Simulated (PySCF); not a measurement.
A species of formula C2H2ClF has this rotational fingerprint, computed with PBE0-D3(BJ)/def2-SVP geometry optimisation, gas phase (PySCF):

| Property | Result |
| --- | --- |
| Rotational constants | A = 54624, B = 2469, C = 2362 MHz |
| Dipole components | \|μa\| = 0.08 D, \|μb\| = 0.17 D, \|μc\| = 0.00 D |
| Inertial defect | 0.00 u·Å² |
| κ | -1.00 |

Question: Which candidate fits, each taken in the one conformer that was computed?
A. `F/C=C/Cl` (trans-1-chloro-2-fluoroethylene)
B. `F/C=C\Cl` (cis-1-chloro-2-fluoroethylene)
C. `C=C(F)Cl` (1-chloro-1-fluoroethylene)

Answer: A. It is F/C=C/Cl, a near-prolate asymmetric top, point group Cs. The candidates at the same level (rigid rotor, commonest isotopes):

| SMILES | A (MHz) | B (MHz) | C (MHz) | μa (D) | μb (D) | μc (D) | Δ (u·Å²) | point group | rotor |
| --- | --- | --- | --- | --- | --- | --- | --- | --- | --- |
| F/C=C\Cl | 16709 | 3708 | 3035 | 0.70 | 1.94 | 0.00 | 0.00 | Cs | near-prolate asymmetric top |
| F/C=C/Cl | 54624 | 2469 | 2362 | 0.08 | 0.17 | 0.00 | 0.00 | Cs | near-prolate asymmetric top |
| C=C(F)Cl | 10715 | 5107 | 3459 | 0.42 | 1.07 | 0.00 | 0.00 | Cs | asymmetric top |

`F/C=C\Cl` has A 69 % too low; `C=C(F)Cl` has B 107 % too high. In the right answer the mirror of this Cs structure is the ab plane, so μc vanishes by symmetry. No structure here is proved a minimum.

Timing: 3 timed runs behind this (PBE0-D3(BJ)/def2-SVP geometry optimisation; inputs of 6 atoms) took 8.1 to 17 s of wall time each, on one thread of Arm Neoverse V1 (where recorded). Some hosts were shared with other jobs, which can slow a run.
